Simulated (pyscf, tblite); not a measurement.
Routes from `[CH3][GaH2]` + `[OH2]`

Candidate steps break at most two bonds and form at most two. Each was searched with GFN2-xTB (tblite) first. Single points on ωB97X-D3(BJ)/def2-SVP structures (PySCF, gas phase). Energies: ωB97M-D3(BJ)/def2-TZVP, kcal/mol, from the separated reactants, singlet surface; ΔG‡ with ideal gas, 1 atm, RRHO with modes under 100 cm⁻¹ raised to 100, one conformer, R ln 2 for chiral ones without a mode under 150 cm⁻¹.

| products | type | ΔE‡ | ΔE | ΔG‡ 298 K | ΔG‡ 900 K | ν‡ (cm⁻¹) |
|---|---|---|---|---|---|---|
| H₃C–GaH–OH + H₂ | four-centre exchange | 9.2 | -13.2 | 18.9 | 41.0 | 1288i |
| CH₄ + HO–GaH₂ | four-centre exchange | 11.1 | -21.5 | 20.9 | 43.4 | 1459i |

Row 1: On the reactant side the descent ends in an adduct with a Ga–O contact, 15.0 kcal/mol under the separated species and 22.8 kcal/mol under the saddle at ωB97X-D3(BJ)/def2-TZVP. Row 2: On the reactant side the descent ends in an adduct with a Ga–O contact, 14.6 kcal/mol under the separated species and 24.9 kcal/mol under the saddle at ωB97X-D3(BJ)/def2-TZVP. 

Candidates for which no direct saddle was found, with how the search ended (this doesn't prove that none exists):
- HO–CH₂–GaH₂ + H₂: search ended on a saddle between other species

Plain bond fissions and candidates not yet searched are not listed, and one of them may be faster. Each barrier is that of the saddle found; lower ones may exist. Elements up to Kr have no core potential and no relativistic terms here.
